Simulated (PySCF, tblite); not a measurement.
# C2F6: fragmentation of the cation

Wanted: fragmentation of the cation for C2F6 (`FC(F)(F)C(F)(F)F`).

Programs: tblite 0.8.0 and PySCF 2.14.0, with routines of our own; each step states its level. All values are computed. Atoms count from 0.

## (1) The starting structure

8 atoms, charge 0, multiplicity 1; geometry from: start built from the parent or by distance geometry.

## (2) Relaxing the molecule with GFN2-xTB

What the job is given:

```
{"job": {"kind": "relax", "xc": "GFN2-xTB", "basis": "xTB"}, "charge": 0, "multiplicity": 1}
F      1.477000    -0.307400    -1.067900
C      0.743700    -0.075100     0.067800
F      1.248700     1.102500     0.649100
F      0.948500    -1.094400     0.955000
C     -0.730800     0.059900    -0.104200
F     -1.035500     1.124200    -0.953800
F     -1.289000    -1.074400    -0.707200
F     -1.344500     0.283500     1.112100
```

The run is started by

```console
$ OMP_NUM_THREADS=1 python redox_run.py task.json out
```

One launch serves the whole session: the jobs run in the order shown.

Log:

```text
step      E/eV     max force
  0    -888.32940    3.301
  1    -888.73643    0.950
  2    -888.78662    0.634
  3    -888.79987    0.284
  4    -888.80504    0.188
  5    -888.80720    0.176
  6    -888.81100    0.146
  7    -888.81232    0.131
  8    -888.81379    0.117
  9    -888.81497    0.125
 10    -888.81595    0.088
 11    -888.81661    0.071
 12    -888.81719    0.066
 13    -888.81771    0.074
 14    -888.81800    0.046
 15    -888.81807    0.020
 16    -888.81809    0.013
 17    -888.81811    0.011
 18    -888.81811    0.007
```

Along the way:

```
step  energy from step 0 (eV)  largest force (eV/Å)
   0                   0.0000                3.3015
   1                  -0.4070                0.9497
   2                  -0.4572                0.6342
   3                  -0.4705                0.2837
   4                  -0.4756                0.1877
   5                  -0.4778                0.1757
   6                  -0.4816                0.1463
   7                  -0.4829                0.1312
   8                  -0.4844                0.1168
   9                  -0.4856                0.1246
  10                  -0.4866                0.0884
  11                  -0.4872                0.0711
  12                  -0.4878                0.0658
  13                  -0.4883                0.0742
  14                  -0.4886                0.0459
  15                  -0.4887                0.0196
  16                  -0.4887                0.0131
  17                  -0.4887                0.0114
  18                  -0.4887                0.0073
```

Distances of close pairs at the start and the end, largest changes first:

```
 bond  before (Å)  after (Å)  change (Å)
C1–F2       1.407      1.328      -0.079
C4–F6       1.401      1.328      -0.073
C1–C4       1.491      1.559      +0.068
C4–F5       1.395      1.328      -0.068
C4–F7       1.381      1.328      -0.053
F0–C1       1.372      1.328      -0.044
C1–F3       1.367      1.328      -0.039
```

The final coordinates are the input of the step that follows.

## (3) Harmonic vibrations with GFN2-xTB

What the job is given:

```
{"job": {"kind": "ir", "xc": "GFN2-xTB", "basis": "xTB"}, "charge": 0, "multiplicity": 1}
F      1.392845    -0.302497    -1.039977
C      0.769909    -0.068544     0.109049
F      1.265562     1.044783     0.636076
F      1.024612    -1.074659     0.937221
C     -0.765437     0.073201    -0.121405
F     -1.021609     1.096941    -0.927188
F     -1.256482    -1.029580    -0.674287
F     -1.391285     0.279179     1.031381
```

Log:

```text
mode    cm-1     km/mol
  1      37.0      0.00
  2     166.4      6.95
  3     166.4      6.94
  4     322.2      0.00
  5     343.3      0.00
  6     343.4      0.00
  7     456.0     26.04
  8     456.1     26.04
  9     550.1      0.00
 10     550.2      0.00
 11     619.4     90.31
 12     745.9      0.00
 13    1041.6    293.56
 14    1118.8      0.01
 15    1119.0      0.03
 16    1137.5    603.38
 17    1137.6    603.45
 18    1212.4      0.00
ZPE 68.924  H(298)-E 90.659  G(298)-E -10.672 kJ/mol  S 339.87 J/(mol K)
```

Which atoms move in the most intense modes:

```
cm⁻¹  km/mol                               atoms
 166     7.0  F6 31 %, F2 31 %, F0 14 %, F7 13 %
 166     6.9  F3 29 %, F5 28 %, F7 19 %, F0 18 %
 456    26.0  F3 19 %, F5 19 %, F7 14 %, F0 14 %
 456    26.0  F6 18 %, F2 18 %, F0 17 %, F7 17 %
 619    90.3  C4 13 %, C1 13 %, F6 12 %, F7 12 %
1042   293.6                    C4 28 %, C1 28 %
1138   603.4                    C4 35 %, C1 35 %
1138   603.5                    C4 35 %, C1 35 %
```

## (4) Relaxing the molecule at PBE0-D3(BJ)/def2-SVP

The job, as its differences from that of step 3:

```diff
@@ -1,2 +1,2 @@
-{"job": {"kind": "ir", "xc": "GFN2-xTB", "basis": "xTB"}, "charge": 0, "multiplicity": 1}
+{"job": {"xc": "PBE0", "basis": "def2-SVP", "d3": "d3bj", "grid": 1, "kind": "geom"}, "charge": 0, "multiplicity": 1}
 F      1.392845    -0.302497    -1.039977
```

Log:

```text
step   0  E = -674.12319138  max force = 0.005840
step   1  E = -674.12369677  max force = 0.003179
step   2  E = -674.12393162  max force = 0.000490
step   3  E = -674.12394403  max force = 0.000257
optimisation converged
```

Wall time 16 s (1 thread of Intel Xeon at 2.60GHz, shared host).

Relaxation path:

```
step  energy from step 0 (eV)  largest force component (eV/Å)
   0                   0.0000                          0.3003
   1                  -0.0138                          0.1635
   2                  -0.0201                          0.0252
   3                  -0.0205                          0.0132
```

Close pairs (by a distance rule), those that changed most:

```
 bond  before (Å)  after (Å)  change (Å)
C1–C4       1.559      1.543      -0.016
C4–F7       1.328      1.323      -0.004
F0–C1       1.328      1.323      -0.004
C4–F5       1.328      1.324      -0.004
C4–F6       1.328      1.324      -0.004
C1–F2       1.328      1.324      -0.004
C1–F3       1.328      1.324      -0.004
```

Where it ended (Å):

```
F     1.38347   -0.30613   -1.02345
C     0.75923   -0.07516    0.12041
F     1.23866    1.03424    0.66029
F     0.97494   -1.08812    0.94478
C    -0.75471    0.07956   -0.13268
F    -0.97129    1.10783   -0.93749
F    -1.23025   -1.02028   -0.69504
F    -1.38193    0.28688    1.01405
```

```
                         at the end point                value
  point group (found at 0.08 Å tolerance)                  D3d
rotational constants (GHz, main isotopes)  2.858, 1.857, 1.856
                        dipole moment (D)                 0.00
```

## (5) Relaxing the molecule with GFN2-xTB

This step treats C₂F₆+ (doublet), labelled `FC(F)=[F+].F[C](F)F` (the label fixes atoms and charge, not where charge and spin sit).

What the job is given:

```
{"job": {"kind": "relax", "xc": "GFN2-xTB", "basis": "xTB"}, "charge": 1, "multiplicity": 2}
F      1.399700    -0.312300    -1.028700
C      0.748500    -0.066500     0.097400
F      1.256100     1.026600     0.663500
F      0.972400    -1.073500     0.924200
C     -0.757900     0.075700    -0.121300
F     -0.982300     1.106100    -0.946300
F     -1.229800    -1.014500    -0.706000
F     -1.370500     0.295900     1.019100
```

Log:

```text
step      E/eV     max force
  0    -870.51669    4.597
  1    -870.92171    1.845
  2    -871.03376    0.664
  3    -871.06374    0.179
  4    -871.06742    0.124
  5    -871.06883    0.130
  6    -871.07205    0.128
  7    -871.07506    0.109
  8    -871.07656    0.065
  9    -871.07691    0.034
 10    -871.07703    0.018
 11    -871.07707    0.013
 12    -871.07709    0.010
```

Relaxation path:

```
step  energy from step 0 (eV)  largest force (eV/Å)
   0                   0.0000                4.5966
   1                  -0.4050                1.8448
   2                  -0.5171                0.6643
   3                  -0.5471                0.1792
   4                  -0.5507                0.1244
   5                  -0.5521                0.1295
   6                  -0.5554                0.1282
   7                  -0.5584                0.1092
   8                  -0.5599                0.0654
   9                  -0.5602                0.0336
  10                  -0.5603                0.0185
  11                  -0.5604                0.0132
  12                  -0.5604                0.0102
```

Distances of close pairs at the start and the end, largest changes first:

```
 bond  before (Å)  after (Å)  change (Å)
C1–C4       1.529      1.870      +0.341
C4–F5       1.339      1.287      -0.052
C1–F2       1.332      1.287      -0.044
C4–F6       1.324      1.287      -0.037
F0–C1       1.324      1.287      -0.036
C1–F3       1.322      1.288      -0.035
C4–F7       1.313      1.288      -0.026
```

The next job starts from the end point, and lists it.

## (6) Harmonic vibrations with GFN2-xTB

What the job is given:

```
{"job": {"kind": "ir", "xc": "GFN2-xTB", "basis": "xTB"}, "charge": 1, "multiplicity": 2}
F      1.402607    -0.305187    -1.037596
C      0.922745    -0.090116     0.137473
F      1.262591     1.036883     0.658802
F      0.992740    -1.095539     0.938693
C     -0.913412     0.100243    -0.162994
F     -0.991292     1.116943    -0.948731
F     -1.248231    -1.020781    -0.700347
F     -1.391518     0.295203     1.016439
```

Log:

```text
mode    cm-1     km/mol
  1      43.0      0.00
  2     157.3      4.76
  3     157.4      4.76
  4     193.3      0.00
  5     274.7      0.00
  6     274.9      0.00
  7     459.0     38.44
  8     459.2     38.44
  9     496.2      0.00
 10     496.3      0.00
 11     529.4      0.00
 12     627.1    168.45
 13     941.9      0.00
 14     955.4    172.62
 15    1263.2      0.02
 16    1263.2      0.04
 17    1305.4    558.42
 18    1305.5    558.37
ZPE 67.005  H(298)-E 90.154  G(298)-E -15.769 kJ/mol  S 355.27 J/(mol K)
```

Which atoms move in the most intense modes:

```
cm⁻¹  km/mol                               atoms
 157     4.8  F5 32 %, F3 31 %, F0 14 %, F7 14 %
 157     4.8  F6 29 %, F2 29 %, F0 19 %, F7 18 %
 459    38.4  F6 18 %, F2 18 %, F0 16 %, F7 16 %
 459    38.4  F3 19 %, F5 19 %, F7 14 %, F0 14 %
 627   168.4                    C4 25 %, C1 25 %
 955   172.6  C4 16 %, C1 16 %, F7 11 %, F6 11 %
1305   558.4                    C4 36 %, C1 35 %
1306   558.4                    C1 36 %, C4 35 %
```

## (7) Optimising the geometry at PBE0-D3(BJ)/def2-SVP

This step treats C2F6+ (doublet), labelled `FC(F)=[F+].F[C](F)F` (the label fixes atoms and charge, not where charge and spin sit).

What the job is given:

```
{"job": {"xc": "PBE0", "basis": "def2-SVP", "d3": "d3bj", "grid": 1, "kind": "geom"}, "charge": 1, "multiplicity": 2}
F      1.383467    -0.306134    -1.023454
C      0.759228    -0.075156     0.120415
F      1.238661     1.034237     0.660295
F      0.974942    -1.088118     0.944775
C     -0.754706     0.079559    -0.132677
F     -0.971293     1.107833    -0.937491
F     -1.230251    -1.020279    -0.695040
F     -1.381933     0.286881     1.014046
```

Log:

```text
step   0  E = -673.61527314  max force = 0.158155
step   1  E = -673.66874760  max force = 0.008019
step   2  E = -673.66983289  max force = 0.026928
step   3  E = -673.67145231  max force = 0.015438
step   4  E = -673.67230309  max force = 0.005224
step   5  E = -673.67280893  max force = 0.001491
step   6  E = -673.67303808  max force = 0.001603
step   7  E = -673.67314537  max force = 0.001452
step   8  E = -673.67320512  max force = 0.001012
step   9  E = -673.67330828  max force = 0.000794
step  10  E = -673.67342159  max force = 0.000979
step  11  E = -673.67343248  max force = 0.000260
optimisation converged
```

Wall time 70 s (1 thread of Intel Xeon at 2.60GHz, shared host).

Along the way:

```
step  energy from step 0 (eV)  largest force component (eV/Å)
   0                   0.0000                          8.1327
   1                  -1.4551                          0.4124
   2                  -1.4846                          1.3847
   3                  -1.5287                          0.7939
   4                  -1.5519                          0.2686
   5                  -1.5656                          0.0767
   6                  -1.5719                          0.0824
   7                  -1.5748                          0.0747
   8                  -1.5764                          0.0520
   9                  -1.5792                          0.0408
  10                  -1.5823                          0.0503
  11                  -1.5826                          0.0134
```

Distances of close pairs at the start and the end, largest changes first:

```
 bond  before (Å)  after (Å)  change (Å)
C1–C4       1.543      2.072      +0.529
C4–F6       1.324      1.270      -0.054
C1–F2       1.324      1.270      -0.054
C1–F3       1.324      1.270      -0.054
C4–F5       1.324      1.270      -0.054
C4–F7       1.323      1.270      -0.053
F0–C1       1.323      1.270      -0.053
```

Final coordinates:

```
F     1.3806   -0.4973   -1.0263
C     1.0207   -0.1265    0.1337
F     1.3701    1.0421    0.4869
F     1.0290   -1.0165    1.0395
C    -1.0161    0.1311   -0.1460
F    -1.0240    1.0313   -1.0416
F    -1.3640   -1.0336   -0.5131
F    -1.3782    0.4883    1.0176
```

```
                         at the end point                value
  point group (found at 0.08 Å tolerance)                  D3d
rotational constants (GHz, main isotopes)  2.854, 1.680, 1.679
                                     ⟨S²⟩                0.751
```

## (8) Single point (C₂F₆): wB97X-D3(BJ)/def2-TZVP

Geometry: PBE0-D3(BJ)/def2-SVP.

The job, as its differences from that of step 7:

```diff
@@ -1,2 +1,2 @@
-{"job": {"xc": "PBE0", "basis": "def2-SVP", "d3": "d3bj", "grid": 1, "kind": "geom"}, "charge": 1, "multiplicity": 2}
+{"job": {"kind": "sp", "xc": "wB97X", "basis": "def2-TZVP", "d3": "d3bj", "grid": 2}, "charge": 0, "multiplicity": 1}
 F      1.383467    -0.306134    -1.023454
```

Log:

```text
coarse grid: 8688 points
cycle   1  E = -675.2977592590  dE =  1.783e+00  |g| = 1.392e+00  |ddm| = 2.389e+00
cycle   2  E = -675.2385432893  dE =  5.922e-02  |g| = 1.668e+00  |ddm| = 1.348e+00
cycle   3  E = -675.6265853682  dE = -3.880e-01  |g| = 6.729e-02  |ddm| = 6.244e-01
cycle   4  E = -675.6273608848  dE = -7.755e-04  |g| = 2.309e-02  |ddm| = 5.184e-02
cycle   5  E = -675.6274660425  dE = -1.052e-04  |g| = 3.058e-03  |ddm| = 2.370e-02
cycle   6  E = -675.6274702301  dE = -4.188e-06  |g| = 7.881e-04  |ddm| = 4.930e-03
final grid: 92040 points
cycle   7  E = -675.6417332526  dE = -1.058e-04  |g| = 1.043e-02  |ddm| = 2.746e-02
cycle   8  E = -675.6417330145  dE =  2.381e-07  |g| = 1.012e-02  |ddm| = 6.916e-03
cycle   9  E = -675.6417454874  dE = -1.247e-05  |g| = 7.179e-04  |ddm| = 3.522e-03
cycle  10  E = -675.6417455677  dE = -8.028e-08  |g| = 1.464e-04  |ddm| = 4.548e-04
cycle  11  E = -675.6417455718  dE = -4.143e-09  |g| = 1.170e-05  |ddm| = 1.091e-04
converged SCF energy = -675.6417455718
```

Run time: 11 s. Hardware: 1 thread of Intel Xeon at 2.60GHz, shared host; peak memory 1 GiB.

## (9) Single point (C2F6+ (doublet)): wB97X-D3(BJ)/def2-TZVP

Geometry: PBE0-D3(BJ)/def2-SVP, that of another charge or spin state.

The job, as its differences from that of step 8:

```diff
@@ -1,2 +1,2 @@
-{"job": {"kind": "sp", "xc": "wB97X", "basis": "def2-TZVP", "d3": "d3bj", "grid": 2}, "charge": 0, "multiplicity": 1}
+{"job": {"kind": "sp", "xc": "wB97X", "basis": "def2-TZVP", "d3": "d3bj", "grid": 2}, "charge": 1, "multiplicity": 2}
 F      1.383467    -0.306134    -1.023454
```

Log:

```text
final grid: 92040 points
cycle   1  E = -675.1136058893  dE = -2.614e-02  |g| = 1.641e-01  |ddm| = 3.702e-01
cycle   2  E = -675.1183285120  dE = -4.723e-03  |g| = 1.101e-01  |ddm| = 1.361e-01
cycle   3  E = -675.1221946424  dE = -3.866e-03  |g| = 3.288e-02  |ddm| = 6.531e-02
cycle   4  E = -675.1224826846  dE = -2.880e-04  |g| = 3.614e-03  |ddm| = 1.163e-02
cycle   5  E = -675.1224964175  dE = -1.373e-05  |g| = 6.880e-04  |ddm| = 4.994e-03
cycle   6  E = -675.1224971152  dE = -6.977e-07  |g| = 1.661e-04  |ddm| = 1.114e-03
cycle   7  E = -675.1224971521  dE = -3.696e-08  |g| = 4.536e-05  |ddm| = 2.885e-04
cycle   8  E = -675.1224971552  dE = -3.051e-09  |g| = 2.835e-05  |ddm| = 8.089e-05
converged SCF energy = -675.1224971552
```

Wall time 16 s (1 thread of Intel Xeon at 2.60GHz, shared host); peak memory 1.3 GiB.

## (10) Single point (C₂F₆): wB97X-D3(BJ)/def2-TZVP

Geometry: PBE0-D3(BJ)/def2-SVP, that of another charge or spin state.

What the job is given:

```
{"job": {"kind": "sp", "xc": "wB97X", "basis": "def2-TZVP", "d3": "d3bj", "grid": 2}, "charge": 0, "multiplicity": 1}
F      1.380559    -0.497344    -1.026339
C      1.020707    -0.126484     0.133746
F      1.370141     1.042129     0.486950
F      1.028956    -1.016544     1.039513
C     -1.016119     0.131085    -0.145991
F     -1.023961     1.031327    -1.041590
F     -1.364003    -1.033636    -0.513052
F     -1.378168     0.488283     1.017630
```

Log:

```text
coarse grid: 8688 points
cycle   1  E = -675.2699128705  dE =  1.981e+00  |g| = 1.239e+00  |ddm| = 2.649e+00
cycle   2  E = -675.2832038454  dE = -1.329e-02  |g| = 1.331e+00  |ddm| = 1.172e+00
cycle   3  E = -675.5225169146  dE = -2.393e-01  |g| = 7.064e-02  |ddm| = 4.888e-01
cycle   4  E = -675.5233644247  dE = -8.475e-04  |g| = 1.900e-02  |ddm| = 5.565e-02
cycle   5  E = -675.5234789948  dE = -1.146e-04  |g| = 3.393e-03  |ddm| = 3.847e-02
cycle   6  E = -675.5234871418  dE = -8.147e-06  |g| = 1.160e-03  |ddm| = 1.096e-02
final grid: 92040 points
cycle   7  E = -675.5327687201  dE = -9.159e-05  |g| = 1.254e-02  |ddm| = 2.448e-02
cycle   8  E = -675.5327693898  dE = -6.697e-07  |g| = 1.219e-02  |ddm| = 8.687e-03
cycle   9  E = -675.5327873733  dE = -1.798e-05  |g| = 5.798e-04  |ddm| = 4.130e-03
cycle  10  E = -675.5327874559  dE = -8.264e-08  |g| = 1.721e-04  |ddm| = 6.054e-04
cycle  11  E = -675.5327874703  dE = -1.436e-08  |g| = 3.496e-05  |ddm| = 4.500e-04
cycle  12  E = -675.5327874719  dE = -1.570e-09  |g| = 6.416e-06  |ddm| = 2.150e-04
converged SCF energy = -675.5327874719
```

Run time: 11 s. Hardware: 1 thread of Intel Xeon at 2.60GHz, shared host; peak memory 1 GiB.

(Continued in part 2 of 3.)
